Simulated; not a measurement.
Input file:

```yaml
crystal:
  periodic: [false, false, false]
  atoms:
    - {symbol: S, position_ang: [0.000000, 0.000000, 0.000000]}
    - {symbol: Na, position_ang: [0.000000, 0.000000, 9.675000]}
basis:
  gaussian: {orbitals: cc-pVDZ}
total_charge: 1
magnetization: {spin_polarized: true, initial_magnetization: 2}
hamiltonian: {xc: {name: PBE0}, pseudopotentials: {relativity: scalar}}
correlation: {method: ccsdt, electrons: outside_noble_gas, diis_vectors: 4}
scf: {lower_state_search: off}
```

```sh
$ dft run in.yaml --threads 1 --pin off --events-out ev --progress --plain --max-ram 2393MiB
```

The program prints:

```
these checks for a lower state are left out or cut short: stability, starts, cluster_reference, orbital_swaps, neighbouring_geometries, increment
607 factors; integrals over basis functions are off by at most 8.7e-8 eV
mean field evaluation 1: about -15266.7494 eV, gradient 1.5e1 eV
mean field evaluation 2: about -15266.7636 eV, gradient 1.5e1 eV
mean field evaluation 4: about -15268.1648 eV, gradient 5.1e0 eV
mean field evaluation 8: about -15268.3510 eV, gradient 2.4e-1 eV
mean field evaluation 16: about -15268.3514 eV, gradient 2.7e-5 eV
mean field -15268.35144253 eV, -561.1015662527 hartree, gradient 1.9e-6 eV, S^2 2.002877; 0 other end points of the search recorded, 0 dependent functions left out
10 core orbitals not correlated: weight in the atoms' cores, before any rotation towards them, 1.000 or more for the frozen orbitals, at most 0.000 for the correlated occupied ones
reference -15247.02661076 eV, -560.3178931395 hartree; 4, 2 occupied and 22, 24 virtual orbitals, 607 factors
second order -2.32049941 eV of doubles, -0.02986328 eV of singles
cycle   1  -2.72377221 eV  change   -3.7e-1 eV  update   3.9e-2
cycle   2  -2.85673764 eV  change   -1.3e-1 eV  update   1.3e-2
cycle   3  -2.86702899 eV  change   -1.0e-2 eV  update   2.7e-3
cycle   4  -2.86627865 eV  change    7.5e-4 eV  update   5.9e-4
cycle   5  -2.86641689 eV  change   -1.4e-4 eV  update   1.7e-4
cycle   6  -2.86649427 eV  change   -7.7e-5 eV  update   7.9e-5
cycle   7  -2.86653918 eV  change   -4.5e-5 eV  update   3.8e-5
cycle   8  -2.86653844 eV  change    7.4e-7 eV  update   2.1e-5
cycle   9  -2.86653145 eV  change    7.0e-6 eV  update   9.1e-6
cycle  10  -2.86652882 eV  change    2.6e-6 eV  update   4.6e-6
cycle  11  -2.86652732 eV  change    1.5e-6 eV  update   3.1e-6
cycle  12  -2.86652766 eV  change   -3.4e-7 eV  update   1.8e-6
cycle  13  -2.86652796 eV  change   -3.0e-7 eV  update   1.1e-6
cycle  14  -2.86652819 eV  change   -2.3e-7 eV  update   7.1e-7
Total energy: -15249.89313895 eV, -560.4232361075 hartree
Relativity: scalar
Checks for a lower state left out: stability, starts, cluster_reference, orbital_swaps, neighbouring_geometries, increment
```

Ran on 1 thread of Arm Neoverse V1, shared host: 2 s wall, 0.18 GiB peak host memory.
